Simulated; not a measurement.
in.yaml

```yaml
crystal:
  periodic: [false, false, false]
  atoms:
    - {symbol: Ge, position_ang: [-0.318468, -0.001405, 0.000132]}
    - {symbol: C, position_ang: [1.634832, 0.007215, -0.000679]}
    - {symbol: H, position_ang: [-0.862498, 1.438686, 0.006420]}
    - {symbol: H, position_ang: [-0.852411, -0.730260, 1.246546]}
    - {symbol: H, position_ang: [-0.853495, -0.719761, -1.251900]}
    - {symbol: H, position_ang: [2.017478, -1.014007, -0.005136]}
    - {symbol: H, position_ang: [2.011093, 0.516606, 0.887172]}
    - {symbol: H, position_ang: [2.010325, 0.524051, -0.884544]}
basis:
  gaussian: {orbitals: STO-3G, fitting: {mean_field: def2-universal-jkfit}}
correlation: {method: fic_mrcisd_q, electrons: outside_noble_gas, active_space: {window: {electrons: 4, orbitals: 2}, states: [{multiplicity: 1, weights: [1, 1, 1]}], root: 1}}
accuracy: high
scf: {lower_state_search: off}
```

```sh
$ dft run in.yaml --threads 1 --pin off --events-out ev --progress --plain --max-ram 2393MiB
```

Log:

```
these checks for a lower state are left out or cut short: stability, starts, cluster_reference, orbital_swaps, neighbouring_geometries, increment
449 factors; integrals over basis functions are off by at most 1.6e-2 eV
mean field evaluation 1: about -56944.0129 eV, gradient 8.0e0 eV
mean field evaluation 2: about -56944.3110 eV, gradient 2.2e0 eV
mean field evaluation 4: about -56944.3370 eV, gradient 7.2e-2 eV
mean field -56944.33700389 eV, -2092.6657866349 hartree, gradient 2.1e-8 eV, S^2 0.000000; 0 other end points of the search recorded, 0 dependent functions left out
reference -56944.33700389 eV, -2092.6657866349 hartree; 22, 22 occupied and 7, 7 virtual orbitals, 449 factors
Error: 3 states are sought, and the space of determinants holds 1 states of this symmetry and spin
```

The run gave no result to rely on (stopped by an error).

Ran on 1 thread of AMD EPYC 7B13, shared host: 0.15 s wall, 0.09 GiB peak host memory.
